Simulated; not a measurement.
Input file:

```yaml
crystal:
  periodic: [false, false, false]
  atoms:
    - {symbol: B, position_ang: [0.000000, 0.000000, 0.000000]}
    - {symbol: O, position_ang: [0.000000, 0.000000, 1.403204]}
basis:
  gaussian: {orbitals: cc-pVDZ}
total_charge: 1
magnetization: {spin_polarized: false, initial_magnetization: 2}
correlation: {active_space: {window: {electrons: 4, orbitals: 4}, states: [{multiplicity: 3, irrep: E1u, weights: [1]}]}}
```

```sh
$ dft run in.yaml --threads 1 --pin off --events-out ev --progress --plain --max-ram 2393MiB
```

(1) One thing in this input was set wrong on purpose, beside settings that are merely unusual. What is the gravest fault, and what does the program do?

Results:

(1) Irrep not in the group. How the run ends: stopped by an error.
```
462 factors; integrals over basis functions are off by at most 1.6e-7 eV
mean field evaluation 1: about -2691.6778 eV, gradient 4.0e1 eV
mean field evaluation 2: about -2691.6788 eV, gradient 4.0e1 eV
mean field evaluation 4: about -2696.1110 eV, gradient 4.9e0 eV
mean field evaluation 8: about -2696.3252 eV, gradient 3.0e-1 eV
mean field evaluation 16: about -2696.3263 eV, gradient 2.3e-4 eV
mean field evaluation 32: about -2696.3251 eV, gradient 3.1e-1 eV
mean field -2696.32631290 eV, -99.0881643635 hartree, gradient 2.6e-6 eV, S^2 2.000000; 2 other end points of the search recorded, 0 dependent functions left out
reference -2696.32631290 eV, -99.0881643635 hartree; 7, 5 occupied and 21, 23 virtual orbitals, 462 factors
Error: the irrep E1u is not accepted for these orbitals, which take A1, B1, B2, A2, or 1 to 4
```

The run behind this (2 atoms in its input) lasted 0.15 s of wall time on one thread of Arm Neoverse V2. The host was shared with other jobs. The program was a development build.
